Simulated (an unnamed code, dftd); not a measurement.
Reaction: CN (SMILES [C]#N, doublet) → CN- (parent SMILES N#[C], singlet) (an electron is taken up)
Each species at its own B3LYP-D3(BJ)/def2-TZVP minimum (unnamed code).

Wanted: adiabatic electron affinity (0 K, harmonic B3LYP-D3(BJ) zero-point energies), positive where energy is released, in eV. Open shells are spin-unrestricted; no spin-orbit coupling. Cores are frozen in correlated methods. Rows without X2C or -DK are non-relativistic. CBS(X,Y): correlation extrapolated as X^-3, Hartree-Fock from the larger set. A bracket is a step between two methods taken in the basis named. The functionals are non-relativistic, so their misses hold any scalar relativity. Double hybrids freeze cores in their MP2 part. '+ core + X2C': CCSD(T) terms for core correlation (cc-pwCVTZ) and scalar relativity (cc-pVTZ-DK). def2-TZVPD holds few diffuse functions, which lowers the functionals' binding of the extra electron. The UHF reference of CN ([C]#N, doublet) is spin-contaminated (<S^2> up to 0.37 over the pure value in the sets run).

| level | program | adiabatic electron affinity (eV) |
|---|---|---|
| PBE-D3(BJ)/def2-TZVPD | unnamed code + dftd3 | 3.72 |
| r2SCAN-D3(BJ)/def2-TZVPD | unnamed code + dftd3 | 3.75 |
| r2SCAN-D4/def2-TZVPD | unnamed code + dftd4 | 3.75 |
| B3LYP-D4/def2-TZVPD | unnamed code + dftd4 | … |
| PBE0-D4/def2-TZVPD | unnamed code + dftd4 | 3.87 |
| r2SCANh-D4/def2-TZVPD | unnamed code + dftd4 | 3.79 |
| CAM-B3LYP-D3(BJ)/def2-TZVPD | unnamed code + dftd3 | … |
| B2PLYP-D4/def2-TZVPD | unnamed code + dftd4 | 3.89 |
| B2GP-PLYP-D3(BJ)/def2-TZVPD | unnamed code + dftd3 | 3.97 |
| B2GP-PLYP-D4/def2-TZVPD | unnamed code + dftd4 | 3.97 |
| CCSD/aug-cc-pVDZ | unnamed code | 3.71 |
| CCSDT(Q)/aug-cc-pVDZ | unnamed code | 3.66 |
| CCSDTQ/aug-cc-pVDZ | unnamed code | 3.67 |
| CCSD(T)/CBS(aug-cc-pVTZ,aug-cc-pVQZ) + [CCSDT(Q) - CCSD(T)]/aug-cc-pVTZ + [CCSDTQ - CCSDT(Q)]/aug-cc-pVDZ + core + X2C | unnamed code | 3.87 |

Question: Complete the blanks.

Answer: 
- B3LYP-D4/def2-TZVPD, adiabatic electron affinity (eV): 4.02
- CAM-B3LYP-D3(BJ)/def2-TZVPD, adiabatic electron affinity (eV): 4.13
